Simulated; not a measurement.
in.yaml

```yaml
crystal:
  periodic: [false, false, false]
  atoms:
    - {symbol: As, position_ang: [0.000000, 0.000000, 0.777033]}
    - {symbol: Na, position_ang: [0.000000, 0.000000, -3.091467]}
    - {symbol: H, position_ang: [0.000000, 0.000000, 2.314433]}
basis:
  gaussian: {orbitals: "6-31G*", point_charges: [{charge: 0.50, position_ang: [2.672, -0.725, -0.470]}]}
magnetization: {spin_polarized: false, initial_magnetization: 3}
correlation: {method: sc_nevpt2, electrons: outside_noble_gas, active_space: {window: {electrons: 3, orbitals: 6}, states: [{multiplicity: 4, weights: [1, 0.5]}]}}
accuracy: high
```

```sh
$ dft run in.yaml --threads 1 --pin off --events-out ev --progress --plain --max-ram 2393MiB
```

The program prints:

```
879 factors; integrals over basis functions are off by at most 4.3e-9 eV
mean field evaluation 1: about -65206.5344 eV, gradient 6.1e0 eV
mean field evaluation 2: about -65206.5726 eV, gradient 6.1e0 eV
mean field evaluation 4: about -65206.9408 eV, gradient 1.1e0 eV
mean field evaluation 8: about -65206.9443 eV, gradient 2.2e-3 eV
mean field -65206.94430832 eV, -2396.3110044765 hartree, gradient 9.0e-8 eV, S^2 3.750000; 0 other end points of the search recorded, 0 dependent functions left out
reference -65206.94430832 eV, -2396.3110044765 hartree; 24, 21 occupied and 32, 35 virtual orbitals, 879 factors
state -65207.04576484 eV, -2396.3147329348 hartree
state -65205.12958634 eV, -2396.2443146737 hartree
state -65207.04576484 eV, -2396.3147329348 hartree; corrected -65209.00963519 eV, -2396.3869038390 hartree
state -65205.12958634 eV, -2396.2443146737 hartree; corrected -65207.07877452 eV, -2396.3159460180 hartree
Total energy: -65208.36601497 eV, -2396.3632512320 hartree
```

Natural occupations, averaged over the states: 0.9973 0.9973 0.6666 0.3333 0.0027 0.0027.

The total printed last is the weighted mean of the 2 states, 0.644 eV above the lowest of them, and is no single state's energy.

Ran on 1 thread of Arm Neoverse V1, shared host: 5 s wall, 0.16 GiB peak host memory.
